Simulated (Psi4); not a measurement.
# C3H4 (propyne) at MP2/def2-SVPD

Aim: the vertical singlet–triplet gap of C3H4 (propyne) at MP2/def2-SVPD, from 2 runs. 

Program for the calculation: Psi4 1.11.

4 further runs of the same task are left out: 4 set aside as unsound or not needed.

### Step 1. The system as given

C3H4 has 7 atoms, charge 0, and is taken as a singlet. SMILES: `C#CC`. The shape is that of a PBE0-D4/def2-TZVP optimisation.

Bond lengths: C1–C2 1.200 Å, C2–C3 1.449 Å, C1–H4 1.064 Å, C3–H5 1.093 Å, C3–H6 1.093 Å, C3–H7 1.093 Å. Angles: C1–C2–C3 180.0°, C2–C1–H4 180.0°, C2–C3–H5 110.9°, C2–C3–H6 110.9°, C2–C3–H7 110.9°, H5–C3–H6 108.0°, H5–C3–H7 108.0°, H6–C3–H7 108.0°.

### Step 2. The energy at MP2/def2-SVPD

calc.py reads:

```python
import psi4

psi4.set_memory(2200000000)
psi4.set_num_threads(1)
psi4.core.set_output_file('output.dat', False)

geom = psi4.geometry("""
0 1
C     -1.347190    -0.669570    -0.791960
C     -0.396330    -0.196990    -0.233110
C      0.752130     0.373790     0.442180
H     -2.190260    -1.088470    -1.287720
H      1.261230     1.096880    -0.199350
H      0.449670     0.887820     1.357540
H      1.470770    -0.403460     0.712420
symmetry c1
""")

options = {'basis': 'def2-SVPD', 'reference': 'rhf', 'puream': True, 'e_convergence': 1e-09, 'd_convergence': 1e-08, 'scf_type': 'pk', 'num_frozen_docc': 3, 'mp2_type': 'conv'}
psi4.set_options(options)

energy_value, wavefunction = psi4.energy('mp2', return_wfn=True)
print('E =', round(energy_value, 9))
for k, v in sorted(psi4.core.scalar_variables().items()):
    print(f'{k:45s} {v:18.10f}')
```

The run is started by

```bash
$ python calc.py
```

output.dat:

```text
[...]
  Running in c1 symmetry.
[...]
  Nuclear repulsion =   58.945343781628985
[...]
  Multiplicity = 1
[...]
  Nalpha       = 11
  Nbeta        = 11
[...]
    Number of basis functions: 92
[...]
   @RHF iter   1:  -115.71310248033001   -7.79212e-01   3.43684e-03 DIIS/ADIIS
[...]
   @RHF iter  10:  -115.78378027137100   -1.08855e-11   2.85797e-09 DIIS
[...]
    Orbital Energies [Eh]
    ---------------------
    Doubly Occupied:
       1A    -11.256177     2A    -11.239378     3A    -11.225291
       4A     -1.049131     5A     -0.949744     6A     -0.713726
       7A     -0.627168     8A     -0.592894     9A     -0.592893
      10A     -0.387219    11A     -0.387218
[...]
  @RHF Final Energy:  -115.78378027137100
   => Energetics <=
    Nuclear Repulsion Energy =             58.9453437816289849
    One-Electron Energy =                -271.4165706143750185
    Two-Electron Energy =                  96.6874465613750260
    Total Energy =                       -115.7837802713710005
[...]
 Multipole Moments:
 ------------------------------------------------------------------------------------
     Multipole            Electronic (a.u.)      Nuclear  (a.u.)        Total (a.u.)
 ------------------------------------------------------------------------------------
 L = 1.  Multiply by 2.5417464519 to convert [e a0] to [Debye]
 Dipole X            :         -1.7191037            1.9502263            0.2311226
 Dipole Y            :         -0.8544392            0.9693508            0.1149116
 Dipole Z            :         -1.0107624            1.1466301            0.1358677
 Magnitude           :                                                    0.2916889
[...]
	SCS-MP2 Total Energy (a.u.)        :  -116.19391549310791
	SOS-MP2 Total Energy (a.u.)        :  -116.16118048844254
	SCSN-MP2 Total Energy (a.u.)       :  -115.95662109600417
[...]
	SOS-PI-MP2 Total Energy (a.u.)     :  -116.22408052462114
[...]
	MP2 Total Energy (a.u.)            :  -116.19648546626009
[...]
```

The script printed:

```text
E = -116.196485466
CURRENT CORRELATION ENERGY                         -0.4127051949
CURRENT ENERGY                                   -116.1964854663
CURRENT REFERENCE ENERGY                         -115.7837802714
DD SOLVATION ENERGY                                 0.0000000000
HF KINETIC ENERGY                                 115.0784402202
HF POTENTIAL ENERGY                              -230.8622204915
HF TOTAL ENERGY                                  -115.7837802714
HF VIRIAL RATIO                                     2.0061292111
MP2 CORRELATION ENERGY                             -0.4127051949
MP2 DOUBLES ENERGY                                 -0.4127051949
MP2 OPPOSITE-SPIN CORRELATION ENERGY               -0.3145001809
MP2 SAME-SPIN CORRELATION ENERGY                   -0.0982050140
MP2 SINGLES ENERGY                                  0.0000000000
MP2 TOTAL ENERGY                                 -116.1964854663
NUCLEAR REPULSION ENERGY                           58.9453437816
ONE-ELECTRON ENERGY                              -271.4165706144
PCM POLARIZATION ENERGY                             0.0000000000
PE ENERGY                                           0.0000000000
SCF ITERATION ENERGY                             -115.7837802714
SCF ITERATIONS                                     10.0000000000
SCF TOTAL ENERGY                                 -115.7837802714
SCS(N)-MP2 CORRELATION ENERGY                      -0.1728408246
SCS(N)-MP2 TOTAL ENERGY                          -115.9566210960
SCS-MP2 CORRELATION ENERGY                         -0.4101352217
SCS-MP2 TOTAL ENERGY                             -116.1939154931
SCS-MP2-VDW CORRELATION ENERGY                     -0.4516627385
SCS-MP2-VDW TOTAL ENERGY                         -116.2354430099
SOS-MP2 CORRELATION ENERGY                         -0.3774002171
SOS-MP2 TOTAL ENERGY                             -116.1611804884
SOS-PI-MP2 CORRELATION ENERGY                      -0.4403002533
SOS-PI-MP2 TOTAL ENERGY                          -116.2240805246
TWO-ELECTRON ENERGY                                96.6874465614
```

Run time: 11 s. Hardware: 1 thread of AMD EPYC 7R43 (Zen 3), shared host; peak memory 0.47 GiB.

### Step 3. The triplet

c3h4.xyz reads:

```xyz
7
C3H4
C     -1.347190    -0.669570    -0.791960
C     -0.396330    -0.196990    -0.233110
C      0.752130     0.373790     0.442180
H     -2.190260    -1.088470    -1.287720
H      1.261230     1.096880    -0.199350
H      0.449670     0.887820     1.357540
H      1.470770    -0.403460     0.712420
```

run_ase.py reads:

```python
import numpy as np
from ase.calculators.psi4 import Psi4
from ase.io import read

a = read('c3h4.xyz')
calc = Psi4(atoms=a, method='mp2', basis='def2-SVPD', memory='2200MB', num_threads=1, charge=0, multiplicity=3, label='c3h4', reference='uhf')
calc.psi4.set_options({'puream': True, 'e_convergence': 1e-09, 'd_convergence': 1e-08, 'scf_type': 'pk', 'num_frozen_docc': 3, 'mp2_type': 'conv', 'maxiter': 100})
a.calc = calc

print(f'energy: {a.get_potential_energy():.6f} eV')
```

The run is started by

```bash
$ python run_ase.py
```

c3h4.dat:

```text
[...]
  Running in c1 symmetry.
[...]
  Nuclear repulsion =   58.945343781628985
[...]
  Multiplicity = 3
[...]
  Nalpha       = 12
  Nbeta        = 10
[...]
    Number of basis functions: 92
[...]
   @UHF iter   1:  -115.49089959755241   -5.57009e-01   3.45313e-03 DIIS/ADIIS
[...]
   @UHF iter  89:  -115.59861626501686   -2.51532e-12   4.78970e-09 DIIS
[...]
   @S^2 Observed:                2.020567585E+00
[...]
    Orbital Energies [Eh]
    ---------------------
    Alpha Occupied:
       1A    -11.253213     2A    -11.244267     3A    -11.240689
       4A     -1.102319     5A     -0.971870     6A     -0.739237
       7A     -0.636446     8A     -0.629448     9A     -0.592384
      10A     -0.517131    11A     -0.419591    12A     -0.190119
    Alpha Virtual:
      13A      0.092841    14A      0.124810    15A      0.156151
      16A      0.168449    17A      0.212891    18A      0.218802
      19A      0.237226    20A      0.240047    21A      0.255048
      22A      0.274796    23A      0.292137    24A      0.328537
      25A      0.353150    26A      0.359115    27A      0.365885
[...]
  @UHF Final Energy:  -115.59861626501686
   => Energetics <=
    Nuclear Repulsion Energy =             58.9453437816289849
    One-Electron Energy =                -271.0567837168375718
    Two-Electron Energy =                  96.5128236701917217
    Total Energy =                       -115.5986162650168581
  UHF NO Occupations:
  HONO-2 :   10  A 1.9949423
  HONO-1 :   11  A 1.0000000
[...]
 Multipole Moments:
 ------------------------------------------------------------------------------------
     Multipole            Electronic (a.u.)      Nuclear  (a.u.)        Total (a.u.)
 ------------------------------------------------------------------------------------
 L = 1.  Multiply by 2.5417464519 to convert [e a0] to [Debye]
 Dipole X            :         -1.7177368            1.9502263            0.2324896
 Dipole Y            :         -0.8697618            0.9693508            0.0995890
 Dipole Z            :         -1.0370357            1.1466301            0.1095944
 Magnitude           :                                                    0.2756453
[...]
	SCS-MP2 Total Energy (a.u.)        :  -115.95751205213625
	SOS-MP2 Total Energy (a.u.)        :  -115.95674457483098
	SCSN-MP2 Total Energy (a.u.)       :  -115.74812373563623
[...]
	SOS-PI-MP2 Total Energy (a.u.)     :  -115.98429290635515
[...]
	MP2 Total Energy (a.u.)            :  -115.95904700674677
[...]
```

Standard output:

```text
energy: -3155.406391 eV
```

Wall time 17 s (1 thread of AMD EPYC 7R43 (Zen 3), shared host); peak memory 0.48 GiB.

### Step 4. Results

Level: MP2/def2-SVPD, 3 core orbitals frozen.

| quantity | value |
| --- | --- |
| singlet: total energy | -116.19649 Eh |
| singlet: HOMO energy (Hartree–Fock orbitals) | -10.54 eV |
| singlet: LUMO energy (Hartree–Fock orbitals) | 2.60 eV |
| singlet: HOMO–LUMO gap (Hartree–Fock orbitals) | 13.14 eV |
| singlet: correlation energy (3 core orbitals frozen) | -412.7 mEh |
| triplet: total energy | -115.95905 Eh |
| triplet: HOMO energy (Hartree–Fock orbitals) (highest over α and β) | -5.17 eV |
| triplet: LUMO energy (Hartree–Fock orbitals) (lowest over α and β) | 0.93 eV |
| triplet: correlation energy (3 core orbitals frozen) | -360.4 mEh |
| triplet: ⟨S²⟩ of the reference determinant | 2.021 |
| vertical energy of the triplet above the singlet | 6.461 eV |

At this shape the triplet lies 6.46 eV (623 kJ/mol) above the singlet.
